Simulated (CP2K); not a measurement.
# CH6BN (SMILES CBN): a chain of runs

Aim: a structure relaxation (GFN1-xTB), then a structure relaxation (GFN1-xTB), then a structure relaxation (GFN1-xTB), then a geometry optimisation (GFN1-xTB), then a structure relaxation (GFN1-xTB), then a geometry optimisation (GFN1-xTB) of CH6BN. 

Program for the calculation: CP2K 2026.2.

2 further runs of the same task are left out: 2 set aside as unsound or not needed.

### Step 1. The molecule

The species is CH6BN (9 atoms), meant as a singlet with charge 0. As SMILES, `CBN`. The run starts from this shape.

Bond lengths: C1–B2 1.568 Å, B2–N3 1.392 Å, C1–H4 1.096 Å, C1–H5 1.095 Å, C1–H6 1.094 Å, B2–H7 1.202 Å, N3–H8 1.005 Å, N3–H9 1.007 Å. Some angles: C1–B2–N3 122.0°, C1–B2–H7 121.0°, N3–B2–H7 117.0°, B2–C1–H4 110.3°, B2–C1–H5 110.4°, B2–C1–H6 114.3°, B2–N3–H8 123.2°, B2–N3–H9 123.1°, H4–C1–H5 105.5°, H4–C1–H6 108.0°.

### Step 2. A structure relaxation at GFN1-xTB (held atoms (3, 2), held value 1.3915 angstrom, restraint k 0.5 a.u.) (run 1)

Contents of calc.inp:

```
&GLOBAL
   PROJECT_NAME calc
   RUN_TYPE GEO_OPT
   PRINT_LEVEL LOW
&END

&FORCE_EVAL
   METHOD QS
   &DFT
      &QS
         METHOD XTB
         EPS_DEFAULT 1.0E-10
         &XTB
            GFN_TYPE 1
            CHECK_ATOMIC_CHARGES F
         &END
      &END
      # isolated system
      &POISSON
         PERIODIC NONE
         POISSON_SOLVER ANALYTIC
      &END
      # SCF settings
      &SCF
         SCF_GUESS ATOMIC
         EPS_SCF 1.0E-07
         MAX_SCF 100
         ADDED_MOS 2
         &DIAGONALIZATION
            ALGORITHM STANDARD
         &END
         &MIXING
            METHOD BROYDEN_MIXING
            ALPHA 0.4
            NBUFFER 8
         &END
         &SMEAR ON
            METHOD FERMI_DIRAC
            ELECTRONIC_TEMPERATURE [K] 300
         &END
      &END
      # extra output
      &PRINT
         &MOMENTS
            PERIODIC F
            REFERENCE COM
            MAX_MOMENT 1
         &END
         &MULLIKEN OFF
         &END
         &HIRSHFELD OFF
         &END
      &END
   &END
   # atoms, cell and kinds
   &SUBSYS
      &CELL
         ABC 14.6 15.2 15.2
         PERIODIC NONE
      &END
      &COORD
         SCALED T
         C    0.45490075   0.54388793   0.44903997
         B    0.53193500   0.47542740   0.47102023
         N    0.54107185   0.43859234   0.55436793
         H    0.41198295   0.51974977   0.39507286
         H    0.48508568   0.60536819   0.42509260
         H    0.41006514   0.55975635   0.50447418
         H    0.58600349   0.45240766   0.41598076
         H    0.58993486   0.39463181   0.56977582
         H    0.49931842   0.45348707   0.60492714
      &END
      &COLVAR
         &DISTANCE
            ATOMS 3 2
         &END
      &END
   &END
&END

# ionic moves
&MOTION
   &GEO_OPT
      OPTIMIZER LBFGS
      MAX_ITER 100
      MAX_FORCE 0.001
      RMS_FORCE 6.7E-04
   &END
   &CONSTRAINT
      &COLLECTIVE
         COLVAR 1
         INTERMOLECULAR T
         TARGET [angstrom] 1.3915
         &RESTRAINT
            K 0.5
         &END
      &END
   &END
   # extra output
   &PRINT
      &TRAJECTORY
         &EACH
            GEO_OPT 1
         &END
      &END
      &FORCES ON
         &EACH
            GEO_OPT 1
         &END
      &END
      &RESTART OFF
      &END
      &RESTART_HISTORY OFF
      &END
   &END
&END
```

Run with:

```console
$ OMP_NUM_THREADS=1 cp2k.psmp calc.inp > calc.out
```

The log of the run:

```text
CP2K| version string:                                       CP2K version 2026.2
[...]
 GLOBAL| Method name                                                        CP2K
[...]
 GLOBAL| Run type                                                        GEO_OPT
[...]
                             - Atoms:                                          9
[...]
                             - Spherical basis functions:                     24
[...]
 Number of electrons:                                                         18
[...]
     1 NoMix/Diag. 0.40E+00    0.0     0.31351294        -9.9716723550 -9.97E+00
[...]
  *** SCF run converged in    33 steps ***
[...]
 ENERGY| Total FORCE_EVAL ( QS ) energy [hartree]             -9.993181943072615
[...]
 OPT| Step number                                                              1
[...]
 OPT| Total energy [hartree]                                       -9.9932761392
[...]
 OPT| Step number                                                              3
[...]
 OPT| Total energy [hartree]                                       -9.9933060958
[...]
 OPT| Step number                                                              4
[...]
 OPT| Total energy [hartree]                                       -9.9933093659
[...]
 ***                    GEOMETRY OPTIMIZATION COMPLETED                      ***
[...]
    20 Broy./Diag. 0.40E+00    0.0     0.00000009        -9.9933097695  3.81E-08
  *** SCF run converged in    20 steps ***
[...]
  Fermi energy:                                                -0.23371226099453
[...]
 TB_DIPOLE| Moment [Debye]          0.11101726      -0.52111485       1.20745293
 TB_DIPOLE| Derivative [a.u.]       0.00000000       0.00000000       0.00000000
 ENERGY| Total FORCE_EVAL ( QS ) energy [hartree]             -9.993309388284752
[...]
```

It took 1.3 s on 1 thread of Intel Xeon 6975P-C (Granite Rapids), shared host; peak memory 0.2 GiB.

Step by step:

```tsv
step	energy from the first frame kept (eV)
1	0.0000
2	-0.0004
3	-0.0008
4	-0.0009
5	-0.0009
```

After the run. Bond lengths: C1–B2 1.578 Å, B2–N3 1.392 Å, C1–H4 1.092 Å, C1–H5 1.092 Å, C1–H6 1.092 Å, B2–H7 1.192 Å, N3–H8 1.004 Å, N3–H9 1.004 Å. Some angles: C1–B2–N3 121.5°, C1–B2–H7 120.9°, N3–B2–H7 117.6°, B2–C1–H4 110.1°, B2–C1–H5 110.1°, B2–C1–H6 114.1°, B2–N3–H8 122.7°, B2–N3–H9 123.5°, H4–C1–H5 105.9°, H4–C1–H6 108.1°.

### Step 3. A structure relaxation at GFN1-xTB (held atoms (3, 2), held value 1.7394 angstrom, restraint k 0.5 a.u.) (run 2)

Contents of qs.inp:

```
&GLOBAL
    PROJECT qs
    RUN_TYPE GEO_OPT
    PRINT_LEVEL LOW
&END GLOBAL

&FORCE_EVAL
    METHOD QS
    &DFT
        &QS
            METHOD XTB
            EPS_DEFAULT 1.0E-10
            &XTB
                GFN_TYPE 1
                CHECK_ATOMIC_CHARGES F
            &END XTB
        &END QS
        &POISSON
            PERIODIC NONE
            POISSON_SOLVER ANALYTIC
        &END POISSON
        &SCF
            SCF_GUESS ATOMIC
            EPS_SCF 1.0E-07
            MAX_SCF 100
            ADDED_MOS 2
            &DIAGONALIZATION
                ALGORITHM STANDARD
            &END DIAGONALIZATION
            &MIXING
                METHOD BROYDEN_MIXING
                ALPHA 0.4
                NBUFFER 8
            &END MIXING
            &SMEAR ON
                METHOD FERMI_DIRAC
                ELECTRONIC_TEMPERATURE [K] 300
            &END SMEAR
        &END SCF
        &PRINT
            &MOMENTS
                PERIODIC F
                REFERENCE COM
                MAX_MOMENT 1
            &END MOMENTS
            &MULLIKEN OFF
            &END MULLIKEN
            &HIRSHFELD OFF
            &END HIRSHFELD
        &END PRINT
    &END DFT
    &SUBSYS
        &CELL
            ABC 14.7 15.3 15.5
            PERIODIC NONE
        &END CELL
        &COORD
            SCALED T
            C    0.45407313   0.54817572   0.43980874
            B    0.53058333   0.48016265   0.46136358
            N    0.54192687   0.43441905   0.56353319
            H    0.41144728   0.52419533   0.38688616
            H    0.48405272   0.60925415   0.41632487
            H    0.40954252   0.56394042   0.49417003
            H    0.58428401   0.45729337   0.40738939
            H    0.59045748   0.39074585   0.57864287
            H    0.50045748   0.44921644   0.61311384
        &END COORD
        &COLVAR
            &DISTANCE
                ATOMS 3 2
            &END DISTANCE
        &END COLVAR
    &END SUBSYS
&END FORCE_EVAL

&MOTION
    &GEO_OPT
        OPTIMIZER LBFGS
        MAX_ITER 100
        MAX_FORCE 0.001
        RMS_FORCE 6.7E-04
    &END GEO_OPT
    &CONSTRAINT
        &COLLECTIVE
            COLVAR 1
            INTERMOLECULAR T
            TARGET [angstrom] 1.7394
            &RESTRAINT
                K 0.5
            &END RESTRAINT
        &END COLLECTIVE
    &END CONSTRAINT
    &PRINT
        &TRAJECTORY
            &EACH
                GEO_OPT 1
            &END EACH
        &END TRAJECTORY
        &FORCES ON
            &EACH
                GEO_OPT 1
            &END EACH
        &END FORCES
        &RESTART OFF
        &END RESTART
        &RESTART_HISTORY OFF
        &END RESTART_HISTORY
    &END PRINT
&END MOTION
```

Run with:

```console
$ OMP_NUM_THREADS=1 cp2k.psmp qs.inp > qs.out
```

The log of the run:

```text
CP2K| version string:                                       CP2K version 2026.2
[...]
 GLOBAL| Method name                                                        CP2K
[...]
 GLOBAL| Run type                                                        GEO_OPT
[...]
                             - Atoms:                                          9
[...]
                             - Spherical basis functions:                     24
[...]
 Number of electrons:                                                         18
[...]
     1 NoMix/Diag. 0.40E+00    0.0     1.03689950        -9.8844224436 -9.88E+00
[...]
  *** SCF run converged in    34 steps ***
[...]
 ENERGY| Total FORCE_EVAL ( QS ) energy [hartree]             -9.943364426623166
[...]
 OPT| Step number                                                              1
[...]
 OPT| Total energy [hartree]                                       -9.9469522876
[...]
 OPT| Step number                                                             25
[...]
 OPT| Total energy [hartree]                                       -9.9511959085
[...]
 OPT| Step number                                                             26
[...]
 OPT| Total energy [hartree]                                       -9.9511977338
[...]
 ***                    GEOMETRY OPTIMIZATION COMPLETED                      ***
[...]
    19 Broy./Diag. 0.40E+00    0.0     0.00000004        -9.9564489431  4.91E-08
  *** SCF run converged in    19 steps ***
[...]
  Fermi energy:                                                -0.27702847493492
[...]
 TB_DIPOLE| Moment [Debye]         -0.18080680       0.08259717       0.18208643
 TB_DIPOLE| Derivative [a.u.]       0.00000000       0.00000000       0.00000000
 ENERGY| Total FORCE_EVAL ( QS ) energy [hartree]             -9.951197707055577
[...]
```

It took 2 s on 1 thread of Intel Xeon 6975P-C (Granite Rapids), shared host; peak memory 0.19 GiB.

Step by step:

```tsv
step	energy from the first frame kept (eV)
1	0.0000
3	-0.0306
5	-0.0732
7	-0.1007
9	-0.1042
11	-0.1057
13	-0.1090
15	-0.1115
17	-0.1128
19	-0.1136
21	-0.1144
23	-0.1151
25	-0.1155
27	-0.1155
```

After the run. Bond lengths: C1–B2 1.552 Å, B2–N3 1.685 Å, C1–H4 1.092 Å, C1–H5 1.092 Å, C1–H6 1.089 Å, B2–H7 1.177 Å, N3–H8 1.000 Å, N3–H9 1.000 Å. Some angles: C1–B2–N3 117.2°, C1–B2–H7 128.6°, N3–B2–H7 114.2°, B2–C1–H4 109.9°, B2–C1–H5 109.9°, B2–C1–H6 113.8°, B2–N3–H8 121.0°, B2–N3–H9 121.2°, H4–C1–H5 106.5°, H4–C1–H6 108.2°.

### Step 4. A structure relaxation at GFN1-xTB (held atoms (3, 2), held value 2.0873 angstrom, restraint k 0.5 a.u.) (run 3)

Contents of calc.inp:

```
&force_eval
    method QUICKSTEP
    &dft
        &qs
            method XTB
            eps_default 1.0E-10
            &xtb
                gfn_type 1
                check_atomic_charges F
            &end
        &end
        &poisson
            periodic NONE
            poisson_solver ANALYTIC
        &end
        &scf
            scf_guess ATOMIC
            eps_scf 1.0E-07
            max_scf 100
            added_mos 2
            &diagonalization
                algorithm STANDARD
            &end
            &mixing
                method BROYDEN_MIXING
                alpha 0.4
                nbuffer 8
            &end
            &smear ON
                method FERMI_DIRAC
                electronic_temperature [K] 300
            &end
        &end
        &print
            &moments
                periodic F
                reference COM
                max_moment 1
            &end
            &mulliken OFF
            &end
            &hirshfeld OFF
            &end
        &end
    &end
    &subsys
        &cell
            abc 14.7 15.5 15.8
            periodic NONE
        &end
        &coord
            SCALED T
            C    0.45293871   0.55206968   0.43092810
            B    0.52944891   0.48493419   0.45207367
            N    0.54306129   0.43074968   0.57235038
            H    0.41031286   0.52839871   0.37901038
            H    0.48291830   0.61236000   0.40789013
            H    0.40840810   0.56763097   0.48425722
            H    0.58314959   0.46236000   0.39912430
            H    0.59159190   0.38764000   0.58717316
            H    0.50159190   0.44535613   0.62098962
        &end
        &colvar
            &distance
                atoms 3 2
            &end
        &end
    &end
&end

&motion
    &geo_opt
        optimizer LBFGS
        max_iter 100
        max_force 0.001
        rms_force 6.7E-04
    &end
    &constraint
        &collective
            colvar 1
            intermolecular T
            target [angstrom] 2.0873
            &restraint
                k 0.5
            &end
        &end
    &end
    &print
        &trajectory
            &each
                geo_opt 1
            &end
        &end
        &forces ON
            &each
                geo_opt 1
            &end
        &end
        &restart OFF
        &end
        &restart_history OFF
        &end
    &end
&end

&global
    project calc
    run_type GEO_OPT
    print_level LOW
&end
```

Run with:

```console
$ OMP_NUM_THREADS=1 cp2k.psmp -i calc.inp -o calc.out
```

The log of the run:

```text
CP2K| version string:                                       CP2K version 2026.2
[...]
 GLOBAL| Method name                                                        CP2K
[...]
 GLOBAL| Run type                                                        GEO_OPT
[...]
                             - Atoms:                                          9
[...]
                             - Spherical basis functions:                     24
[...]
 Number of electrons:                                                         18
[...]
     1 NoMix/Diag. 0.40E+00    0.0     1.36228653        -9.7522565142 -9.75E+00
[...]
  *** SCF run converged in    57 steps ***
[...]
 ENERGY| Total FORCE_EVAL ( QS ) energy [hartree]             -9.869936183989712
[...]
 OPT| Step number                                                              1
[...]
 OPT| Total energy [hartree]                                       -9.8733029218
[...]
 OPT| Step number                                                             57
[...]
 OPT| Total energy [hartree]                                       -9.8885021923
[...]
 OPT| Step number                                                             58
[...]
 OPT| Total energy [hartree]                                       -9.8885050063
[...]
 ***                    GEOMETRY OPTIMIZATION COMPLETED                      ***
[...]
    25 Broy./Diag. 0.40E+00    0.0     0.00000005        -9.8926054432  3.91E-08
  *** SCF run converged in    25 steps ***
[...]
  Fermi energy:                                                -0.31312159677414
[...]
 TB_DIPOLE| Moment [Debye]         -1.18283554       0.01663458      -1.57170540
 TB_DIPOLE| Derivative [a.u.]       0.00000000       0.00000000       0.00000000
 ENERGY| Total FORCE_EVAL ( QS ) energy [hartree]             -9.888505001801388
[...]
```

Run time: 4.2 s. Hardware: 1 thread of Intel Xeon 6975P-C (Granite Rapids), shared host; peak memory 0.2 GiB.

Step by step:

```tsv
step	energy from the first frame kept (eV)
1	0.0000
4	-0.1399
7	-0.1695
10	-0.1770
13	-0.1840
16	-0.1881
19	-0.1905
22	-0.1938
25	-0.1949
28	-0.1956
31	-0.1969
34	-0.2196
37	-0.3076
40	-0.3793
43	-0.4039
46	-0.4093
49	-0.4114
52	-0.4124
55	-0.4132
58	-0.4137
59	-0.4137
```

After the run. Bond lengths: C1–B2 1.538 Å, C1–H4 1.092 Å, C1–H5 1.093 Å, C1–H6 1.088 Å, B2–H7 1.175 Å, N3–H8 1.012 Å, N3–H9 1.013 Å. Angles: C1–B2–H7 131.9°, B2–C1–H4 110.0°, B2–C1–H5 109.6°, B2–C1–H6 113.7°, H4–C1–H5 106.8°, H4–C1–H6 108.6°, H5–C1–H6 107.9°, H8–N3–H9 109.3°. A long bond or contact: B2–N3 2.039 Å.

[end of part 1 of 2]
